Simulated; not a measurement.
Consider the homolysis of the C–O bond: `FCOCF` → `[CH2]F`• + `[O]CF`•.

Program: an electronic-structure code. Geometries: PBE0-D4/def2-TZVP. ΔE: electronic, gas phase. CCSD(T)/CBS is the MP2 limit (def2-TZVPP, def2-QZVPP) plus CCSD(T) − MP2 in def2-TZVPP, frozen cores. This one scheme is used for every species. DFT in def2-TZVPP. Open shells (•) are unrestricted, without spin–orbit coupling. Each species was taken in one conformer, which may not be the lowest.

`FCOCF`:

Z-matrix (Å, degrees):
```
C
O 1 1.381
F 1 1.375 2 110.4
H 1 1.090 2 107.0 3 117.6
H 1 1.094 2 111.9 3 -119.5
C 2 1.381 1 114.8 3 74.0
F 6 1.375 2 110.4 1 74.0
H 6 1.094 2 111.9 1 -45.5
H 6 1.090 2 107.0 1 -168.4
```

`[CH2]F`•:

```xyz
4

C    -0.121   -0.007    0.081
F     0.529   -0.855   -0.711
H    -0.721    0.732   -0.433
H     0.314    0.130    1.062
```

`[O]CF`•:

```xyz
5

O     0.063   -0.296    1.273
C    -0.005   -0.031   -0.001
F     0.190    1.288   -0.340
H     0.754   -0.630   -0.544
H    -1.001   -0.331   -0.388
```

What is ΔE at CCSD(T)/CBS? (Estimate.)

The calculation gave: +412.9 kJ/mol.

What do these levels give: r2SCANh-D4, revPBE, CAM-B3LYP, MP2/def2-SVP, CCSD/def2-SVP, CCSD(T)/def2-SVP? (Estimate.)

The program gave: r2SCANh-D4 364.6, revPBE 344.6, CAM-B3LYP 380.1, MP2/def2-SVP 430.9, CCSD/def2-SVP 392.0, CCSD(T)/def2-SVP 398.8 kJ/mol.

What do rigid-rotor, harmonic-oscillator terms from PBE0-D4/def2-TZVP frequencies (298.15 K, 1 bar) make of the CCSD(T)/CBS value? (Estimate.)

The calculation gave: ΔZPE = -31.8 kJ/mol, ΔH = +386.4 kJ/mol, ΔS = 188 J/(mol·K), ΔG = +330.4 kJ/mol. Open shells count their whole term as degenerate.

Largest T1 diagnostic among the species: 0.021.

From PBE to PBE0 (25 % exact exchange), in def2-TZVPP and without D4, ΔE moves by +6.1 kJ/mol. The D4 term adds +9.0 kJ/mol with B3LYP and +4.8 kJ/mol with PBE0; it sums over pairs of atoms, weighted by their polarisabilities, and B3LYP, whose exchange is more repulsive, gets the larger term.

B3LYP here is the variant with VWN-RPA as its local correlation; programs differ in this.

Wall-clock times of runs on species here (4 to 9 atoms): PBE0-D4/def2-TZVPP single point (3 runs), 0.75 to 1.7 s each on 2 threads; r2SCANh-D4/def2-TZVPP single point (3 runs), 1.7 to 3 s each on 2 threads; CCSD(T)/def2-TZVPP single point (3 runs), 2.5 to 56 s each on 2 threads, plus one NVIDIA H100 GPU for one of the runs; MP2/def2-QZVPP single point (2 runs), 11 to 13 s each on 2 threads; PBE0-D4/def2-TZVP vibrational analysis (3 runs), 8 to 60 s each on 2 threads; CCSD(T)/def2-QZVPP single point, 32 s on 2 threads. The processor was AMD EPYC 7R13 (where recorded). Some hosts and some GPUs were shared with other jobs. The program was a development build.
